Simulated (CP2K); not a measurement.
# C2H2F2O (SMILES F[C@@H]1O[C@@H]1F) at GFN1-xTB

Aim: the energy change on altering one bond length of C2H2F2O at GFN1-xTB, from 2 runs. 

The calculation is run with CP2K 2026.2.

## 1. The structure to begin with

The species is C2H2F2O (7 atoms), meant as a singlet with charge 0. As SMILES, `F[C@@H]1O[C@@H]1F`. The shape is that of a GFN2-xTB optimisation.

Bond lengths: F1–C2 1.345 Å, C2–O3 1.379 Å, C2–C4 1.465 Å, O3–C4 1.380 Å, C4–F5 1.344 Å, C2–H6 1.086 Å, C4–H7 1.086 Å. Some angles: F1–C2–O3 116.6°, F1–C2–C4 119.0°, O3–C2–C4 58.0°, C2–O3–C4 64.1°, C2–C4–O3 57.9°, C2–C4–F5 119.1°, O3–C4–F5 116.7°, F1–C2–H6 111.3°, O3–C2–H6 118.5°, C4–C2–H6 123.6°.

## 2. The energy at GFN1-xTB

run.inp reads:

```
&GLOBAL
  PROJECT_NAME run
  RUN_TYPE ENERGY
  PRINT_LEVEL MEDIUM
&END GLOBAL
&FORCE_EVAL
  METHOD QUICKSTEP
  &DFT
    CHARGE 0
    MULTIPLICITY 1
    &QS
      METHOD XTB
      EPS_DEFAULT 1.0E-10
      &XTB
        GFN_TYPE 1
        CHECK_ATOMIC_CHARGES F
      &END XTB
    &END QS
    &POISSON
      PERIODIC NONE
      POISSON_SOLVER ANALYTIC
    &END POISSON
    &SCF
      SCF_GUESS ATOMIC
      EPS_SCF 1.0E-07
      MAX_SCF 100
      ADDED_MOS 8
      &DIAGONALIZATION
        ALGORITHM STANDARD
      &END DIAGONALIZATION
      &MIXING
        METHOD BROYDEN_MIXING
        ALPHA 0.2
        NBUFFER 8
      &END MIXING
      &SMEAR ON
        METHOD FERMI_DIRAC
        ELECTRONIC_TEMPERATURE [K] 300
      &END SMEAR
    &END SCF
    &PRINT
      &MOMENTS
        PERIODIC F
        REFERENCE COM
        MAX_MOMENT 1
      &END MOMENTS
      &MO ON
        ENERGIES T
        OCCUPATION_NUMBERS T
        NDIGITS 6
        &EACH
          QS_SCF 0
        &END EACH
        ADD_LAST NUMERIC
      &END MO
      &HIRSHFELD OFF
      &END HIRSHFELD
    &END PRINT
  &END DFT
  &SUBSYS
    &CELL
      ABC [angstrom] 12.6 12.2 13.1
      PERIODIC NONE
    &END CELL
    &COORD
      F      0.848300     0.370010    -1.512630
      C      0.570650    -0.282170    -0.370080
      O     -0.657400    -0.904930    -0.297410
      C     -0.504360     0.217310     0.490200
      F     -1.184970     1.314000     0.117140
      H      1.442470    -0.810940     0.003420
      H     -0.514700     0.096710     1.569360
    &END COORD
    &TOPOLOGY
      &CENTER_COORDINATES
      &END CENTER_COORDINATES
    &END TOPOLOGY
  &END SUBSYS
&END FORCE_EVAL
```

The run is started by

```console
$ OMP_NUM_THREADS=1 cp2k.psmp -i run.inp > run.out 2>&1
```

Standard output:

```text
CP2K| version string:                                       CP2K version 2026.2
[...]
 GLOBAL| Method name                                                        CP2K
[...]
 GLOBAL| Run type                                                         ENERGY
[...]
                             - Atoms:                                          7
[...]
                             - Spherical basis functions:                     24
[...]
 Number of electrons:                                                         30
[...]
     1 NoMix/Diag. 0.20E+00    0.0     0.72661977       -19.9916962346 -2.00E+01
[...]
    26 Broy./Diag. 0.20E+00    0.0     0.00000007       -20.2532825351  2.85E-07
  *** SCF run converged in    26 steps ***
[...]
  Fermi energy:                                                -0.18392217810666
[...]
 TB_DIPOLE| Moment [Debye]          2.10776511      -0.46068943       2.90348692
 TB_DIPOLE| Derivative [a.u.]       0.00000000       0.00000000       0.00000000
[...]
 ENERGY| Total FORCE_EVAL ( QS ) energy [hartree]            -20.253282535095032
[...]
```

Wall time 0.52 s (1 thread of Arm Neoverse N1, shared host); peak memory 0.15 GiB.

## 3. The distorted shape at the same level

qs.inp reads:

```
&global
   project_name qs
   run_type ENERGY
   print_level MEDIUM
&end global
&force_eval
   method QUICKSTEP
   &dft
      charge 0
      multiplicity 1
      ! Quickstep
      &qs
         method XTB
         eps_default 1.0E-10
         &xtb
            gfn_type 1
            check_atomic_charges F
         &end xtb
      &end qs
      ! isolated system
      &poisson
         periodic NONE
         poisson_solver ANALYTIC
      &end poisson
      &scf
         scf_guess ATOMIC
         eps_scf 1.0E-07
         max_scf 100
         added_mos 8
         &diagonalization
            algorithm STANDARD
         &end diagonalization
         &mixing
            method BROYDEN_MIXING
            alpha 0.2
            nbuffer 8
         &end mixing
         &smear ON
            method FERMI_DIRAC
            electronic_temperature [K] 300
         &end smear
      &end scf
      &print
         &moments
            periodic F
            reference COM
            max_moment 1
         &end moments
         &mo ON
            energies T
            occupation_numbers T
            ndigits 6
            &each
               qs_scf 0
            &end each
            add_last NUMERIC
         &end mo
         &hirshfeld OFF
         &end hirshfeld
      &end print
   &end dft
   ! structure
   &subsys
      &cell
         abc [angstrom] 12.6 12.2 13
         periodic NONE
      &end cell
      &coord
         F      0.820534     0.304789    -1.398370
         C      0.570650    -0.282170    -0.370080
         O     -0.657400    -0.904930    -0.297410
         C     -0.504360     0.217310     0.490200
         F     -1.184970     1.314000     0.117140
         H      1.442470    -0.810940     0.003420
         H     -0.514700     0.096710     1.569360
      &end coord
      &topology
         &center_coordinates
         &end center_coordinates
      &end topology
   &end subsys
&end force_eval
```

The run is started by

```console
$ OMP_NUM_THREADS=1 cp2k.psmp qs.inp > qs.out
```

Standard output:

```text
CP2K| version string:                                       CP2K version 2026.2
[...]
 GLOBAL| Method name                                                        CP2K
[...]
 GLOBAL| Run type                                                         ENERGY
[...]
                             - Atoms:                                          7
[...]
                             - Spherical basis functions:                     24
[...]
 Number of electrons:                                                         30
[...]
     1 NoMix/Diag. 0.20E+00    0.0     0.73163894       -19.9955304839 -2.00E+01
[...]
    32 Broy./Diag. 0.20E+00    0.0     0.00000003       -20.2377147876  4.65E-08
  *** SCF run converged in    32 steps ***
[...]
  Fermi energy:                                                -0.17992250773295
[...]
 TB_DIPOLE| Moment [Debye]          2.38377622      -0.26471905       2.42875274
 TB_DIPOLE| Derivative [a.u.]       0.00000000       0.00000000       0.00000000
[...]
 ENERGY| Total FORCE_EVAL ( QS ) energy [hartree]            -20.237714787618106
[...]
```

It took 0.52 s on 1 thread of Arm Neoverse N1, shared host; peak memory 0.15 GiB.

## 4. Results

At GFN1-xTB:

```
                                                         quantity         value
                                        first shape: total energy  -20.25328 Eh
           first shape: dipole moment (from atomic charges alone)        3.62 D
                                         first shape: HOMO energy     -13.34 eV
                                         first shape: LUMO energy      -4.11 eV
                                       first shape: HOMO–LUMO gap       9.23 eV
                                   first shape: dispersion energy  -3.47 kJ/mol
                                    distorted shape: total energy  -20.23771 Eh
       distorted shape: dipole moment (from atomic charges alone)        3.41 D
                                     distorted shape: HOMO energy     -13.02 eV
                                     distorted shape: LUMO energy      -4.00 eV
                                   distorted shape: HOMO–LUMO gap       9.02 eV
                               distorted shape: dispersion energy  -3.48 kJ/mol
energy change with the F1–C2 bond shortened from 1.345 to 1.210 Å      0.424 eV
```

In words: With the F1–C2 bond shortened from 1.345 to 1.210 Å the energy rises by 0.42 eV (9.8 kcal/mol). The first shape isn't relaxed at this level, so the change isn't measured from a minimum. The dipole (first shape) comes from point charges on the atoms alone, without atomic dipoles, so it is partial. The dipole (distorted shape) comes from point charges on the atoms alone, without atomic dipoles, so it is partial.
